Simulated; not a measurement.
# CH4BCl: molecular dynamics, part 2 of 2

Aim: follow the molecule's vibrations and see whether its bonds hold. The start is relaxed first. Runs: 250 steps of 0.5 fs under a Langevin thermostat at 1000 K; 250 steps of 0.5 fs under a Nosé-Hoover thermostat at 400 K. SMILES of the start: CBCl.

RKS B3LYP-D4/def2-SVP. Earlier steps stand in the parts before.

## Step 10: The log goes on: dynamics from the last frame of an earlier run

The log, continued, shortened:

```text
md step   163: t =    81.50 fs  T =   390.5 K  F+E_penalty+E_count = -14297.63129469 eV  E_kin = 0.252412 eV  conserved = -14297.16846214 eV  (25 SCF iters, 3 dispersion substeps)
[...]
md step   181: t =    90.50 fs  T =   353.5 K  F+E_penalty+E_count = -14297.57556343 eV  E_kin = 0.228450 eV  conserved = -14297.16809601 eV  (23 SCF iters, 3 dispersion substeps)
[...]
md step   199: t =    99.50 fs  T =   349.5 K  F+E_penalty+E_count = -14297.51840789 eV  E_kin = 0.225878 eV  conserved = -14297.16779787 eV  (25 SCF iters, 3 dispersion substeps)
[...]
md step   217: t =   108.50 fs  T =   405.3 K  F+E_penalty+E_count = -14297.50285858 eV  E_kin = 0.261970 eV  conserved = -14297.16765357 eV  (25 SCF iters, 3 dispersion substeps)
[...]
md step   250: t =   125.00 fs  T =   654.9 K  F+E_penalty+E_count = -14297.58983055 eV  E_kin = 0.423282 eV  conserved = -14297.16808402 eV  (25 SCF iters, 3 dispersion substeps)
Total energy: -14297.59003354 eV, -525.4267424780 hartree
Atom 0 at     0.933755    -0.525051     0.623947 Å, force    -0.199757     0.629983    -0.945255 eV/Å
Atom 1 at     0.211370     0.796908     1.587991 Å, force     0.132009    -0.458632    -0.367619 eV/Å
Atom 2 at     0.563253    -0.738649    -0.907106 Å, force     0.754291     1.161598     0.521642 eV/Å
Atom 3 at    -0.433946    -1.207286    -0.810961 Å, force     0.024524    -0.214524    -0.702933 eV/Å
Atom 4 at     0.479501     0.247940    -1.407133 Å, force    -0.592176    -0.070912     0.224476 eV/Å
Atom 5 at     1.315098    -1.242750    -1.558923 Å, force    -0.571205    -0.552484     0.687717 eV/Å
Atom 6 at     1.698731    -1.214156     1.181829 Å, force     0.452315    -0.495030     0.581972 eV/Å
Dipole moment:     0.006803    -0.115591    -0.200131 e Å
```

Wall time 5.5 min (1 thread of Arm Neoverse V2, shared host); peak memory 0.12 GiB.

## Step 11: What the atoms did

One step in 18; energies are changes from step 0:

```
time (fs)  T (K)  potential energy change (meV/atom)  conserved energy change (meV/atom)
      0.0    400                                 0.0                                0.00
      9.0    819                               -38.6                               -0.35
     18.0    262                                 8.7                                0.06
     27.0    478                               -18.8                               -0.24
     36.0    449                               -22.4                               -0.15
     45.0    263                               -13.1                               -0.12
     54.0    422                               -32.7                               -0.29
     63.0    185                               -13.2                               -0.09
     72.0    373                               -30.5                               -0.29
     81.0    392                               -29.8                               -0.24
     90.0    288                               -15.7                               -0.14
     99.0    392                               -17.6                               -0.22
    108.0    388                                -9.9                               -0.11
    117.0    504                               -13.1                               -0.10
    125.0    655                               -23.5                               -0.20
```

time (fs), T (K) and a bar:
```
      0.0        400 #############
      5.5        285 #####
     11.0        542 ######################
     16.5        247 ##
     21.5        597 ##########################
     27.0        478 ##################
     32.5        368 ##########
     38.0        510 ####################
     43.5        279 ####
     49.0        292 #####
     54.5        380 ###########
     60.0        350 #########
     65.0        387 ############
     70.5        382 ###########
     76.0        215 
     81.5        391 ############
     87.0        312 #######
     92.5        524 #####################
     98.0        441 ###############
    103.5        485 ##################
    108.5        405 #############
    114.0        562 ########################
    119.5        316 #######
    125.0        655 ##############################
```

Maxima of the velocity power spectrum (cm⁻¹, relative height; resolution about 530 cm⁻¹): 1270 (100), 2600 (49), 2940 (39).

## Step 12: Frames from the trajectory

Extended XYZ, with forces in eV/Å:

```xyz
7
time_fs=15.5 T=373 dE=-0.0066
B     0.757   -0.636    0.633    0.458    0.280    1.730
Cl    0.263    0.824    1.577   -0.053   -0.295   -0.577
C     0.579   -0.695   -0.913    0.147   -0.906    1.735
H     0.575   -1.714   -1.247    0.077   -1.155   -0.265
H    -0.408   -0.316   -1.126   -0.182    1.106   -0.863
H     1.513   -0.291   -1.306   -0.153    0.889   -0.643
H     1.288   -1.400    1.463   -0.293    0.083   -1.116
7
time_fs=31.0 T=331 dE=-0.0561
B     0.804   -0.569    0.664    0.214   -2.202   -0.134
Cl    0.253    0.815    1.572    0.201    0.030    0.152
C     0.572   -0.721   -0.872   -0.689    0.394   -1.420
H     0.370   -1.755   -1.256    0.222    0.456    0.563
H    -0.185   -0.058   -1.348   -0.337   -0.175    0.634
H     1.404   -0.355   -1.494    0.814   -0.202    0.295
H     1.294   -1.641    1.200   -0.426    1.697   -0.091
7
time_fs=47.0 T=353 dE=-0.1591
B     0.799   -0.602    0.638    0.307    1.218    0.546
Cl    0.252    0.805    1.568   -0.290    0.129   -0.013
C     0.549   -0.691   -0.889    1.489    0.323    0.543
H     0.259   -1.737   -1.029   -0.297   -0.152   -0.810
H    -0.115    0.106   -1.276    0.054   -0.586   -0.088
H     1.615   -0.558   -1.308   -1.256   -0.262    0.181
H     1.498   -1.262    1.353   -0.007   -0.670   -0.358
7
time_fs=62.5 T=162 dE=-0.0775
B     0.855   -0.558    0.666   -1.580    0.538   -2.002
Cl    0.240    0.805    1.570    0.130    0.065    0.234
C     0.560   -0.705   -0.878   -1.540    0.032    0.902
H     0.074   -1.623   -1.255   -0.060   -0.379    0.708
H    -0.084    0.080   -1.276    0.292    0.579   -0.334
H     1.510   -0.796   -1.341    1.513    0.413   -0.968
H     1.445   -1.405    1.125    1.246   -1.247    1.460
7
time_fs=78.0 T=321 dE=-0.1726
B     0.863   -0.584    0.619   -0.158    1.527    0.894
Cl    0.234    0.805    1.578    0.029   -0.290   -0.361
C     0.572   -0.693   -0.881    0.637   -0.314   -1.644
H    -0.064   -1.626   -0.908    0.349    0.457   -0.480
H     0.041    0.161   -1.365   -0.071   -0.413    0.553
H     1.494   -0.843   -1.567   -1.114   -0.265    1.178
H     1.457   -1.301    1.347    0.329   -0.700   -0.141
7
time_fs=94.0 T=440 dE=-0.1817
B     0.875   -0.513    0.646    0.958   -1.945   -0.677
Cl    0.230    0.794    1.576   -0.075    0.333    0.407
C     0.563   -0.707   -0.896   -0.278    1.343    1.417
H    -0.156   -1.526   -0.911   -0.503   -0.280   -0.300
H     0.200    0.211   -1.385   -0.347   -0.227   -0.056
H     1.435   -1.039   -1.409    1.087   -0.569   -0.636
H     1.581   -1.458    1.165   -0.842    1.344   -0.154
7
time_fs=109.5 T=434 dE=-0.0902
B     0.905   -0.521    0.601    0.323   -0.337    1.756
Cl    0.223    0.793    1.585   -0.034    0.044   -0.260
C     0.569   -0.699   -0.882   -0.377   -1.522   -1.058
H    -0.290   -1.392   -1.089    0.055    0.102    0.862
H     0.186    0.191   -1.412    0.818    0.092   -0.135
H     1.361   -1.350   -1.359   -0.209    1.214   -0.139
H     1.644   -1.244    1.323   -0.577    0.407   -1.025
7
time_fs=125.0 T=655 dE=-0.1646
B     0.934   -0.525    0.624   -0.200    0.630   -0.945
Cl    0.211    0.797    1.588    0.132   -0.459   -0.368
C     0.563   -0.739   -0.907    0.754    1.162    0.522
H    -0.434   -1.207   -0.811    0.025   -0.214   -0.703
H     0.479    0.248   -1.407   -0.592   -0.071    0.225
H     1.315   -1.243   -1.559   -0.571   -0.552    0.688
H     1.699   -1.214    1.182    0.452   -0.495    0.582
```

On run 2: Against a set 400 K the second half averages 377 K with a spread of 101 K. The conserved energy strays from its start by at most 0.36 meV/atom, 1.0 % of the mean kinetic energy, which is good for a step of 0.5 fs. No bond forms or breaks.

## Step 13: Results

What follows sums up all 2 parts.

| quantity | value |
| --- | --- |
| relaxation of the start | 11 moves, 0.167 eV lower |
| run 1: length | 250 steps of 0.5 fs |
| run 1: temperature, first and last step | 857 and 415 K |
| run 1: temperature, second half | mean 517 K, from 267 to 678 K |
| run 1: potential energy, second half | +40 meV/atom from this run's first step |
| run 1: bonds formed or broken | 0 |
| run 2: length | 250 steps of 0.5 fs |
| run 2: temperature, first and last step | 400 and 655 K |
| run 2: temperature, second half | mean 377 K, from 162 to 655 K |
| run 2: potential energy, second half | -18 meV/atom from this run's first step |
| run 2: largest change of the conserved energy | 0.36 meV/atom |
| run 2: bonds formed or broken | 0 |

In words: Mean temperatures of the second halves: 517 K, 377 K. No bond formed or broke in any run. Averages from a run of 125 fs with 7 atoms are rough. The nuclei move classically, without zero-point motion, which matters most for hydrogen.
